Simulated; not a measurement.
**CH₇OSi radical: a reaction over two bond lengths**

Aim: map the energy of the system H₄OSi + CH₃, spin multiplicity 2 over two coordinates, and find its wells, ridges and stiffness.

The runs use an electronic-structure code; UKS PBE0-D4/def2-SVP.

## 1. Reference run: CH₇OSi radical, relaxed

The input, input.yaml:

```yaml
crystal:
  periodic: [false, false, false]
  atoms:
    - { symbol: H, position_ang: [0.28484, -0.897448, -0.091062] }
    - { symbol: O, position_ang: [0.640627, -0.218758, -1.110845] }
    - { symbol: Si, position_ang: [0.140568, 1.380663, -0.962932] }
    - { symbol: C, position_ang: [-0.206903, -1.41148, 1.104602] }
    - { symbol: H, position_ang: [0.740346, 2.092175, 0.226539] }
    - { symbol: H, position_ang: [-1.359076, 1.538693, -0.879143] }
    - { symbol: H, position_ang: [0.629207, 2.045551, -2.223133] }
    - { symbol: H, position_ang: [0.327036, -0.834428, 1.878156] }
    - { symbol: H, position_ang: [-1.292551, -1.226504, 1.044843] }
    - { symbol: H, position_ang: [0.095906, -2.468564, 1.012977] }
magnetization:
  spin_polarized: true
  initial_magnetization: 1
basis:
  gaussian: { orbitals: def2-SVP }
hamiltonian:
  xc: pbe0
  dispersion: d4
output:
  forces: true
relax:
  f_tol: 0.02
  max_steps: 120
  constraints: [{ distance: [0, 3] }, { distance: [0, 1] }]
  escape_saddle: false
```

On the command line:

```bash
$ dft run input.yaml --threads 1 --pin off --max-ram 2560MiB --backend cpu --events-out ev --progress --plain --runs-dir out
```

Output (excerpt; [...] marks lines left out):

```text
Warning: RAYON_NUM_THREADS=1 ignored (pool sized by the plan → 1); use --threads N
[...]
Functional definition: PBE0
[...]
865 factors; integrals over basis functions are off by at most 3.6e-4 eV
[...]
mean field -11061.90031662 eV, -406.5173386105 hartree, gradient 3.5e-5 eV, S^2 0.760602; 0 other end points of the search recorded, 0 dependent functions left out
[...]
reference -11061.90034388 eV, -406.5173396122 hartree; 18, 17 occupied and 63, 64 virtual orbitals, 865 factors
relax step   1: F+E_penalty+E_count = -11062.01372762 eV  Δ(F+E_penalty+E_count) = +0.000e0 eV  max|allowed force component| = 2.720e-1 eV/Å  Δτ_max = 0.0000 Å  (30 SCF iters, accepted)
[...]
relax step   3: F+E_penalty+E_count = -11062.02541949 eV  Δ(F+E_penalty+E_count) = -1.376e-3 eV  max|allowed force component| = 4.782e-2 eV/Å  Δτ_max = 0.0145 Å  (28 SCF iters, accepted)
[...]
relax step   4: F+E_penalty+E_count = -11062.02561453 eV  Δ(F+E_penalty+E_count) = -1.950e-4 eV  max|allowed force component| = 1.441e-2 eV/Å  Δτ_max = 0.0091 Å  (28 SCF iters, accepted)
  distance H 0 - C 3 held at 1.391277 Å   reaction = +9.2189e-1 eV/Å
  distance H 0 - O 1 held at 1.275603 Å   reaction = +1.7958e0 eV/Å
865 factors; integrals over basis functions are off by at most 3.4e-4 eV
mean field -11061.91152392 eV, -406.5177504712 hartree, gradient 2.0e-5 eV, S^2 0.760526; 1 other end points of the search recorded, 0 dependent functions left out
[...]
reference -11061.91155106 eV, -406.5177514686 hartree; 18, 17 occupied and 63, 64 virtual orbitals, 865 factors
Total energy: -11062.02564167 eV, -406.5219442212 hartree
Atom 0 at     0.283955    -0.884782    -0.095740 Å, force     0.183346     0.602218    -0.652181 eV/Å
Atom 1 at     0.646237    -0.218230    -1.121226 Å, force    -0.501432    -0.952765     1.434762 eV/Å
Atom 2 at     0.144898     1.366826    -0.963771 Å, force    -0.004068     0.002187     0.006536 eV/Å
Atom 3 at    -0.209988    -1.393580     1.101255 Å, force     0.326967     0.340233    -0.794342 eV/Å
Atom 4 at     0.736745     2.048329     0.231536 Å, force     0.008523     0.003636     0.006050 eV/Å
Atom 5 at    -1.343724     1.499302    -0.863984 Å, force    -0.010353    -0.001447    -0.003651 eV/Å
Atom 6 at     0.616271     2.052905    -2.202998 Å, force     0.000054     0.006504    -0.003289 eV/Å
Atom 7 at     0.321397    -0.819718     1.866945 Å, force     0.004359     0.005910     0.006788 eV/Å
Atom 8 at    -1.287060    -1.208965     1.039403 Å, force    -0.009644     0.002518    -0.000455 eV/Å
Atom 9 at     0.091270    -2.442188     1.008582 Å, force     0.002249    -0.008994    -0.000218 eV/Å
Dipole moment:    -0.175546    -0.124164     0.397035 e Å
```

Wall time 13 s (1 thread of Intel Xeon 6975P-C (Granite Rapids), shared host); peak memory 0.21 GiB.

The steps of the relaxation:

```
step  energy from step 1 (eV)  largest force component (eV/Å)
   1                   0.0000                          0.2720
   2                  -0.0103                          0.1464
   3                  -0.0117                          0.0478
   4                  -0.0119                          0.0144
```

Close pairs (by a distance rule), those that changed most:

```
  bond  before (Å)  after (Å)  change (Å)
Si3–H7       1.506      1.493      -0.013
Si3–H6       1.510      1.498      -0.012
Si3–H5       1.510      1.498      -0.012
O2–Si3       1.682      1.670      -0.012
C4–H10       1.103      1.095      -0.008
 C4–H8       1.103      1.095      -0.008
 C4–H9       1.103      1.095      -0.008
```

## 2. Plan of the scan

The axes are (1) distance H1–C4 (bond that forms): 10 values from 0.963 to 2.463 Å; (2) distance H1–O2 (bond that breaks): 10 values from 0.873 to 2.373 Å.

Relaxed at each point: all other coordinates. Energies count from a guessed transition structure relaxed with its forming and breaking bonds held. Points are written as (first, second).

Below, 3 of the grid's runs; all are launched alike.

## 3. The run at (2.258 Å, 0.969 Å)

The input, input.yaml:

```yaml
crystal:
  periodic: [false, false, false]
  atoms:
    - { symbol: H, position_ang: [0.466843, -0.757608, -0.502142] }
    - { symbol: O, position_ang: [0.684523, -0.148009, -1.223228] }
    - { symbol: Si, position_ang: [0.153455, 1.411082, -1.002112] }
    - { symbol: C, position_ang: [-0.344627, -1.567418, 1.443183] }
    - { symbol: H, position_ang: [0.747151, 2.059941, 0.211724] }
    - { symbol: H, position_ang: [-1.337967, 1.505181, -0.884736] }
    - { symbol: H, position_ang: [0.605388, 2.12931, -2.224949] }
    - { symbol: H, position_ang: [0.297961, -0.869395, 1.982988] }
    - { symbol: H, position_ang: [-1.347304, -1.26284, 1.137542] }
    - { symbol: H, position_ang: [0.074579, -2.500343, 1.061735] }
magnetization:
  spin_polarized: true
  initial_magnetization: 1
basis:
  gaussian: { orbitals: def2-SVP }
hamiltonian:
  xc: pbe0
  dispersion: d4
output:
  forces: true
relax:
  f_tol: 0.02
  max_steps: 50
  escape_saddle: false
  constraints: [{ distance: [0, 3] }, { distance: [0, 1] }]
```

On the command line:

```bash
$ dft run input.yaml --threads 1 --pin off --max-ram 2560MiB --backend cpu --events-out ev --progress --plain --runs-dir out
```

Output (excerpt; [...] marks lines left out):

```text
Warning: RAYON_NUM_THREADS=1 ignored (pool sized by the plan → 1); use --threads N
[...]
[... 1 set-up line as earlier in the session ...]
[...]
864 factors; integrals over basis functions are off by at most 2.7e-4 eV
[...]
mean field -11062.53194075 eV, -406.5405503692 hartree, gradient 4.6e-5 eV, S^2 0.754310; 0 other end points of the search recorded, 0 dependent functions left out
[...]
reference -11062.53196842 eV, -406.5405513859 hartree; 18, 17 occupied and 63, 64 virtual orbitals, 864 factors
relax step   1: F+E_penalty+E_count = -11062.63793617 eV  Δ(F+E_penalty+E_count) = +0.000e0 eV  max|allowed force component| = 1.861e-1 eV/Å  Δτ_max = 0.0000 Å  (25 SCF iters, accepted)
[...]
relax step   4: F+E_penalty+E_count = -11062.65436534 eV  Δ(F+E_penalty+E_count) = -5.223e-3 eV  max|allowed force component| = 2.993e-1 eV/Å  Δτ_max = 0.1010 Å  (29 SCF iters, accepted)
[...]
Total energy: -11062.66475704 eV, -406.5454312777 hartree
Atom 0 at     0.546709    -0.821523    -0.619566 Å, force     0.010965     0.066592    -0.054088 eV/Å
Atom 1 at     0.732950    -0.161554    -1.304194 Å, force    -0.016131    -0.073255     0.067107 eV/Å
Atom 2 at     0.154742     1.363928    -0.981557 Å, force    -0.001725     0.001306     0.002786 eV/Å
Atom 3 at    -0.327635    -1.465738     1.360099 Å, force     0.006605     0.004007    -0.015593 eV/Å
Atom 4 at     0.742373     1.938845     0.271492 Å, force     0.001448     0.000894    -0.000085 eV/Å
Atom 5 at    -1.335674     1.383109    -0.825513 Å, force    -0.001033     0.000340    -0.001590 eV/Å
Atom 6 at     0.537569     2.217543    -2.139192 Å, force    -0.000622    -0.001039     0.001732 eV/Å
Atom 7 at     0.296510    -0.787462     1.944513 Å, force    -0.001164    -0.000080    -0.000780 eV/Å
Atom 8 at    -1.346204    -1.173184     1.099083 Å, force     0.001495     0.000673     0.000628 eV/Å
Atom 9 at    -0.001337    -2.494064     1.194838 Å, force     0.000162     0.000561    -0.000115 eV/Å
Dipole moment:    -0.138614    -0.167744     0.346734 e Å
```

Wall time 29 s (1 thread of Intel Xeon 6975P-C (Granite Rapids), shared host); peak memory 0.21 GiB.

On the map this point reads −62 kJ/mol.

## 4. The run at (1.059 Å, 1.592 Å)

The input, input.yaml:

```yaml
crystal:
  periodic: [false, false, false]
  atoms:
    - { symbol: H, position_ang: [0.260041, -1.061555, 0.041754] }
    - { symbol: O, position_ang: [0.682985, -0.174006, -1.21038] }
    - { symbol: Si, position_ang: [0.137962, 1.397463, -0.966943] }
    - { symbol: C, position_ang: [-0.150265, -1.359787, 0.971371] }
    - { symbol: H, position_ang: [0.743888, 2.028937, 0.243288] }
    - { symbol: H, position_ang: [-1.349789, 1.474288, -0.860848] }
    - { symbol: H, position_ang: [0.591261, 2.12702, -2.193121] }
    - { symbol: H, position_ang: [0.303969, -0.818194, 1.811038] }
    - { symbol: H, position_ang: [-1.232688, -1.183237, 1.016209] }
    - { symbol: H, position_ang: [0.012635, -2.431028, 1.147636] }
magnetization:
  spin_polarized: true
  initial_magnetization: 1
basis:
  gaussian: { orbitals: def2-SVP }
hamiltonian:
  xc: pbe0
  dispersion: d4
output:
  forces: true
relax:
  f_tol: 0.02
  max_steps: 50
  escape_saddle: false
  constraints: [{ distance: [0, 3] }, { distance: [0, 1] }]
```

On the command line:

```bash
$ dft run input.yaml --threads 1 --pin off --max-ram 2560MiB --backend cpu --events-out ev --progress --plain --runs-dir out
```

Output:

```text
Warning: RAYON_NUM_THREADS=1 ignored (pool sized by the plan → 1); use --threads N
The last accepted step is kept in <dir> (removed where the run ends without a failure and the disk answers)
Engine: dft, x86_64-unknown-linux-gnu
[... 1 set-up line as earlier in the session ...]
  parameter a = 0.25
  parameter kappa = 0.804
  parameter beta = 0.06672455060314922
  exchange = (1 - a)*pbe_x(kappa = kappa, mu = beta*pi^2/3) + a*exact_x
  correlation = pbe_c(beta = beta)
861 factors; integrals over basis functions are off by at most 3.3e-4 eV
mean field evaluation 1: about -11053.5749 eV, gradient 4.1e1 eV
mean field evaluation 2: about -11034.3140 eV, gradient 7.7e1 eV
mean field evaluation 4: about -11061.6427 eV, gradient 7.6e0 eV
mean field evaluation 8: about -11061.9249 eV, gradient 9.1e-2 eV
mean field evaluation 16: about -11061.9250 eV, gradient 3.1e-4 eV
mean field evaluation 32: about -11061.9186 eV, gradient 1.0e0 eV
mean field -11061.92496146 eV, -406.5182442916 hartree, gradient 1.2e-5 eV, S^2 0.754711; 2 other end points of the search recorded, 0 dependent functions left out
the calculation of the forces begins
reference -11061.92498800 eV, -406.5182452670 hartree; 18, 17 occupied and 63, 64 virtual orbitals, 861 factors
relax step   1: F+E_penalty+E_count = -11062.03652783 eV  Δ(F+E_penalty+E_count) = +0.000e0 eV  max|allowed force component| = 2.567e-1 eV/Å  Δτ_max = 0.0000 Å  (70 SCF iters, accepted)
  distance H 0 - C 3 held at 1.059000 Å   reaction = -2.8684e0 eV/Å
  distance H 0 - O 1 held at 1.592000 Å   reaction = -8.5221e-1 eV/Å
these checks for a lower state are left out or cut short: starts, cluster_reference, orbital_swaps, neighbouring_geometries, increment
861 factors; integrals over basis functions are off by at most 3.3e-4 eV
mean field -11061.94391438 eV, -406.5189407986 hartree, gradient 2.1e-5 eV, S^2 0.754779; 0 other end points of the search recorded, 0 dependent functions left out
the calculation of the forces begins
reference -11061.94394090 eV, -406.5189417731 hartree; 18, 17 occupied and 63, 64 virtual orbitals, 861 factors
relax step   2: F+E_penalty+E_count = -11062.05631113 eV  Δ(F+E_penalty+E_count) = -1.978e-2 eV  max|allowed force component| = 1.055e-1 eV/Å  Δτ_max = 0.0379 Å  (37 SCF iters, accepted)
  distance H 0 - C 3 held at 1.059000 Å   reaction = -2.6762e0 eV/Å
  distance H 0 - O 1 held at 1.592000 Å   reaction = -6.7417e-1 eV/Å
these checks for a lower state are left out or cut short: starts, cluster_reference, orbital_swaps, neighbouring_geometries, increment
861 factors; integrals over basis functions are off by at most 3.2e-4 eV
mean field -11061.94716962 eV, -406.5190604264 hartree, gradient 3.0e-5 eV, S^2 0.754810; 0 other end points of the search recorded, 0 dependent functions left out
the calculation of the forces begins
reference -11061.94719618 eV, -406.5190614024 hartree; 18, 17 occupied and 63, 64 virtual orbitals, 861 factors
relax step   3: F+E_penalty+E_count = -11062.05948091 eV  Δ(F+E_penalty+E_count) = -3.170e-3 eV  max|allowed force component| = 3.400e-2 eV/Å  Δτ_max = 0.0243 Å  (48 SCF iters, accepted)
  distance H 0 - C 3 held at 1.059000 Å   reaction = -2.5306e0 eV/Å
  distance H 0 - O 1 held at 1.592000 Å   reaction = -5.6330e-1 eV/Å
these checks for a lower state are left out or cut short: starts, cluster_reference, orbital_swaps, neighbouring_geometries, increment
861 factors; integrals over basis functions are off by at most 3.2e-4 eV
mean field -11061.94764035 eV, -406.5190777256 hartree, gradient 2.7e-5 eV, S^2 0.754841; 0 other end points of the search recorded, 0 dependent functions left out
the calculation of the forces begins
reference -11061.94766692 eV, -406.5190787020 hartree; 18, 17 occupied and 63, 64 virtual orbitals, 861 factors
relax step   4: F+E_penalty+E_count = -11062.05980668 eV  Δ(F+E_penalty+E_count) = -3.258e-4 eV  max|allowed force component| = 1.683e-2 eV/Å  Δτ_max = 0.0137 Å  (42 SCF iters, accepted)
  distance H 0 - C 3 held at 1.059000 Å   reaction = -2.5133e0 eV/Å
  distance H 0 - O 1 held at 1.592000 Å   reaction = -5.4601e-1 eV/Å
861 factors; integrals over basis functions are off by at most 3.2e-4 eV
mean field evaluation 64: about -11061.9252 eV, gradient 1.3e0 eV
mean field -11061.94764035 eV, -406.5190777256 hartree, gradient 2.7e-5 eV, S^2 0.754841; 3 other end points of the search recorded, 0 dependent functions left out
the calculation of the forces begins
reference -11061.94766692 eV, -406.5190787020 hartree; 18, 17 occupied and 63, 64 virtual orbitals, 861 factors
Total energy: -11062.05983325 eV, -406.5232007385 hartree
Atom 0 at     0.246755    -1.045197     0.059287 Å, force     0.824504     0.413161    -1.773349 eV/Å
Atom 1 at     0.682342    -0.181352    -1.205031 Å, force     0.146566     0.297208    -0.428589 eV/Å
Atom 2 at     0.130447     1.387809    -0.948478 Å, force    -0.001805     0.011703    -0.002765 eV/Å
Atom 3 at    -0.160741    -1.351212     0.987610 Å, force    -0.971322    -0.713339     2.204374 eV/Å
Atom 4 at     0.740605     2.026096     0.255469 Å, force     0.005795    -0.002775     0.000302 eV/Å
Atom 5 at    -1.357252     1.469839    -0.852742 Å, force    -0.002171    -0.004686    -0.003862 eV/Å
Atom 6 at     0.600734     2.082689    -2.187718 Å, force     0.000220     0.003230    -0.001819 eV/Å
Atom 7 at     0.323952    -0.796335     1.801880 Å, force    -0.007258    -0.008421     0.000317 eV/Å
Atom 8 at    -1.243153    -1.166041     0.993357 Å, force     0.006315    -0.005071     0.007928 eV/Å
Atom 9 at     0.036309    -2.426395     1.096371 Å, force    -0.000844     0.008989    -0.002538 eV/Å
Dipole moment:    -0.125558     0.181850     0.146921 e Å
```

Run time: 17 s. Hardware: 1 thread of Intel Xeon 6975P-C (Granite Rapids), shared host; peak memory 0.22 GiB.

The steps of the relaxation:

```
step  energy from step 1 (eV)  largest force component (eV/Å)
   1                   0.0000                          0.2567
   2                  -0.0198                          0.1055
   3                  -0.0230                          0.0340
   4                  -0.0233                          0.0168
```

Close pairs (by a distance rule), those that changed most:

```
  bond  before (Å)  after (Å)  change (Å)
O2–Si3       1.681      1.683      +0.002
C4–H10       1.098      1.098      +0.001
 C4–H8       1.098      1.098      +0.001
 C4–H9       1.098      1.098      +0.001
Si3–H7       1.497      1.497      -0.001
Si3–H6       1.494      1.493      -0.000
Si3–H5       1.494      1.493      -0.000
 H1–C4       1.059      1.059      +0.000
```

Energy on the map's scale: −3.3 kJ/mol.

[end of part 1 of 2]
